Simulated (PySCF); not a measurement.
**Spectroscopy problems**

- GIAO PBE0/pcSseg-1 shieldings
- geometry: GFN2-xTB
- program: PySCF 2.14
- relativity neglected, single conformer, equivalent nuclei averaged, no solvent model

Scale: TMS for ¹H and ¹³C (reference shieldings calculated alike). Splittings of carbon signals by F and P are missing where no couplings were computed. Where no couplings were computed, multiplicities follow the n + 1 count of equivalent neighbours, and m marks all less simple cases (inequivalent or close neighbours, rings, F or P nearby). Shifts are as computed. Against solution values, carbons near 30 ppm lie about +3 ppm off and those near 130 ppm about +5 ppm. Of 1211 compounds with measured shifts, 218 miss one by over three times the rms of a fit or turn the order of signals round; such compounds aren't used in these exercises. OH and NH positions are gas-phase values without hydrogen bonding to other molecules.

Q: C5H8O. ¹H NMR (600 MHz, computed): δ 1.91 (s, 1H), 1.50 (s, 6H), 0.83 (br s, 1H). ¹³C{¹H} NMR (computed): δ 94.0 (C), 78.1 (CH), 65.9 (C), 33.4 (CH3). What is it?

A: `CC(C#C)(C)O`. Rings plus π bonds: 2 (no ring in the answer). 4 carbon signals for 5 carbons: some carbons are equivalent by symmetry or fast rotation. Carbon types of the structure: 2 × C, 1 × CH, 2 × CH3, leaving 1 H on heteroatoms. δC 94.0: alkyne carbon; the triple bond shields along its axis, which puts it between sp3 and sp2 carbons. δC 78.1: terminal alkyne carbon; sp carbons lie upfield of alkene carbons because the cylindrical π system leaves one tensor component strongly shielded. δC 65.9: propargylic fully substituted sp3 carbon bonded to O; the inductive effect lowers its shielding. δH 1.91: hydrogen on a terminal alkyne carbon; it lies on the axis of the triple bond, in its shielding cone.

This is the structure that produced the data.

Q: C5H8F3OP. ¹H NMR (500 MHz, computed): δ 1.61 (m, 3H), 1.23 (m, 1H), 0.93 (m, 1H), 0.88 (m, 1H), 0.77 (m, 1H), 0.71 (m, 1H). ¹³C{¹H} NMR (computed): δ 132.5, 15.0, 7.9, 3.6, 1.8. Give a structure.

A: SMILES C[P@](=O)(C1CC1)C(F)(F)F. 5 carbon signals for 5 carbons: no two carbons are equivalent. Carbon types of the structure: 1 × C, 1 × CH, 2 × CH2, 1 × CH3, which accounts for all hydrogens. δC 132.5: CF3 carbon; 3 electronegative neighbours deshield it. δC 15.0: methyl carbon bonded to P. δC 7.9, 3.6, 1.8: three-membered-ring carbon; carbons of three-membered rings are unusually shielded. δH 1.23, 0.93, 0.88, 0.77, 0.71: hydrogen on a three-membered-ring carbon; cyclopropane-type protons are shielded by the ring.

This is the structure that produced the data.

Q: C2H12Si4. ¹H NMR (600 MHz, computed): δ 4.67 (m, 2H), 4.43 (m, 2H), 4.31 (m, 1H), 3.63 (d, 3H), 1.68 (m, 1H), 1.40 (d, 3H). ¹³C{¹H} NMR (computed): δ 21.8, 11.2. Give a structure.

A: `C[C@H]1[SiH2][Si@H]([SiH3])[SiH2]1`. The formula gives 1 degree of unsaturation (1 ring in the answer). 2 carbon signals for 2 carbons: no two carbons are equivalent. Carbon types of the structure: 1 × CH, 1 × CH3, leaving 8 H on heteroatoms. δC 21.8: methyl carbon; a saturated carbon with 1 carbon neighbour and no heteroatom attached. δC 11.2: sp3 CH bonded to 2 Si; an electropositive neighbour leaves it electron-rich and shielded. δH 4.31: hydrogen on a silicon bonded to 3 Si, in a 4-membered ring. δH 3.63: hydrogen on a silicon bonded to Si.

The data come from this structure; uniqueness wasn't tested.

Timing: 3 timed runs behind this (PBE0/pcSseg-1 NMR shielding; inputs of 14 to 18 atoms) needed 14 s to 2.5 min of wall time each, on one thread of Intel Xeon at 2.7 GHz (where recorded). Some hosts were shared, so the times are rough.
